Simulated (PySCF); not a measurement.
# Structure elucidation problem

An unknown has the formula C5H4O2. Its calculated NMR data are:

¹H NMR (600 MHz, computed): δ 7.71 (d, 2H), 6.48 (d, 2H).

¹³C{¹H} NMR (computed): δ 183.2 (C), 163.9 (CH, 2C), 129.8 (CH, 2C).

Method: structure optimised with PBE0-D3(BJ)/def2-TZVP, σ from GIAO-PBE0/pcSseg-2, in PySCF (relativity neglected, averaged over atoms made equivalent by symmetry, fast rotation or ring inversion, gas phase, single conformer).

References, each an isolated molecule treated in the same way: TMS for ¹H (31.52 ppm) and ¹³C (186.03 ppm).

Q: Choose the structure that fits.
A. O=Cc1ccoc1
B. O=Cc1ccco1
C. O=c1ccocc1

A: C. 

The formula gives 4 degrees of unsaturation (1 ring in the answer). 3 carbon signals for 5 carbons: some carbons are equivalent by symmetry or fast rotation. Carbon types of the structure: 1 × C, 4 × CH, which accounts for all hydrogens. δC 183.2: ring carbonyl carbon. δC 163.9, 129.8: unsaturated ring CH. δH 7.71, 6.48: hydrogen on a unsaturated ring CH.

The others: O=Cc1ccoc1 would give 5 carbon signals, not 3; O=Cc1ccco1 would give 5 carbon signals, not 3.

Shifts are as computed. Against solution values, carbons near 30 ppm lie about +3 ppm off and those near 130 ppm about +9 ppm. Of 1309 compounds with measured shifts, 239 miss one by over three times the rms of a fit or turn the order of signals round; such compounds aren't used in these exercises. Multiplicities follow the n + 1 count of equivalent neighbours, as no J values were calculated; m marks all less simple cases, F and P coupling included.

Timing: 3 timed runs behind this (PBE0/pcSseg-2 NMR shielding; inputs of 11 atoms) took 42 to 87 s of wall time each, on 1 to 2 threads of AMD EPYC or Arm Neoverse V2. The hosts were shared, so the times are rough.
